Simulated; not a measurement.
## Molecular dynamics, step by step

C2H2O3 (SMILES C=O.O=C=O), singlet, PBE0-D4/cc-pVDZ. Settings (timestep in fs, temperature in K; T counts 15 degrees of freedom):

```yaml
hamiltonian: {xc: pbe0, dispersion: d4}
md: {n_steps: 30, timestep: 0.25, temperature: 300, ensemble: nve, seed: 577, initial_velocities: maxwell_boltzmann}
```

Start (the SMILES describes the start alone):

C1  (0.080, -0.144, -1.492)
O2  (0.862, 0.344, -0.726)
H3  (-0.876, -0.583, -1.148)
H4  (0.279, -0.179, -2.581)
O5  (0.807, 0.709, 2.445)
C6  (-0.109, 0.189, 1.971)
O7  (-1.043, -0.337, 1.531)
(Å)

```
step  time (fs)  potential energy less the start (meV)  kinetic energy (meV)  T (K)
   0       0.00                                    0.0                 193.9    300
   2       0.50                                    1.0                 192.9    298
   4       1.00                                    2.9                 191.0    296
   6       1.50                                    5.3                 188.6    292
   8       2.00                                    8.5                 185.4    287
  10       2.50                                   12.3                 181.6    281
  12       3.00                                   16.9                 177.0    274
  14       3.50                                   22.4                 171.5    265
  16       4.00                                   28.7                 165.2    256
  18       4.50                                   35.6                 158.3    245
  20       5.00                                   42.9                 151.0    234
  22       5.50                                   50.2                 143.7    222
  24       6.00                                   57.1                 136.8    212
  26       6.50                                   63.3                 130.7    202
  28       7.00                                   68.5                 125.4    194
  30       7.50                                   72.8                 121.1    187
```

Step 16, positions (Å) and forces (eV/Å):

```json
{"atom": "C1", "x": "0.093", "y": "-0.144", "z": "-1.506", "Fx": "-0.853", "Fy": "-0.057", "Fz": "-0.907"}
{"atom": "O2", "x": "0.870", "y": "0.345", "z": "-0.746", "Fx": "0.494", "Fy": "0.192", "Fz": "0.742"}
{"atom": "H3", "x": "-0.910", "y": "-0.553", "z": "-1.214", "Fx": "0.203", "Fy": "-0.034", "Fz": "0.262"}
{"atom": "H4", "x": "0.280", "y": "-0.166", "z": "-2.608", "Fx": "0.135", "Fy": "-0.101", "Fz": "-0.032"}
{"atom": "O5", "x": "0.822", "y": "0.708", "z": "2.442", "Fx": "-0.467", "Fy": "0.038", "Fz": "0.059"}
{"atom": "C6", "x": "-0.134", "y": "0.206", "z": "2.004", "Fx": "0.231", "Fy": "-0.490", "Fz": "-0.495"}
{"atom": "O7", "x": "-1.054", "y": "-0.353", "z": "1.546", "Fx": "0.256", "Fy": "0.452", "Fz": "0.371"}
```

Step 20, positions (Å) and forces (eV/Å):

| atom | x | y | z | Fx | Fy | Fz |
| --- | --- | --- | --- | --- | --- | --- |
| C1 | 0.094 | -0.144 | -1.511 | -0.814 | 0.033 | -0.972 |
| O2 | 0.872 | 0.346 | -0.750 | 0.334 | 0.077 | 0.617 |
| H3 | -0.917 | -0.548 | -1.225 | 0.345 | 0.005 | 0.256 |
| H4 | 0.283 | -0.164 | -2.619 | 0.113 | -0.114 | 0.164 |
| O5 | 0.825 | 0.708 | 2.441 | -0.786 | -0.067 | -0.025 |
| C6 | -0.140 | 0.210 | 2.011 | 0.404 | -0.543 | -0.542 |
| O7 | -1.057 | -0.357 | 1.550 | 0.404 | 0.609 | 0.502 |

Step 28, positions (Å) and forces (eV/Å):

```tsv
atom	x	y	z	Fx	Fy	Fz
C1	0.096	-0.145	-1.523	-0.376	0.339	-0.721
O2	0.879	0.347	-0.757	-0.118	-0.216	0.195
H3	-0.922	-0.536	-1.239	0.403	0.009	0.238
H4	0.292	-0.165	-2.636	0.064	-0.132	0.358
O5	0.830	0.708	2.440	-1.311	-0.226	-0.145
C6	-0.150	0.216	2.024	0.775	-0.597	-0.602
O7	-1.062	-0.363	1.559	0.562	0.824	0.677
```

Last step (30):

```
7
angstrom
C 0.0958 -0.1446 -1.5265
O 0.8801 0.3475 -0.7581
H -0.9212 -0.5335 -1.2413
H 0.2953 -0.1664 -2.6387
O 0.8313 0.7078 2.4396
C -0.1528 0.2173 2.0274
O -1.0629 -0.3638 1.5615
```

Hardware: 4 CPU threads of an Arm Neoverse V1, shared host. Wall time about 22 s.
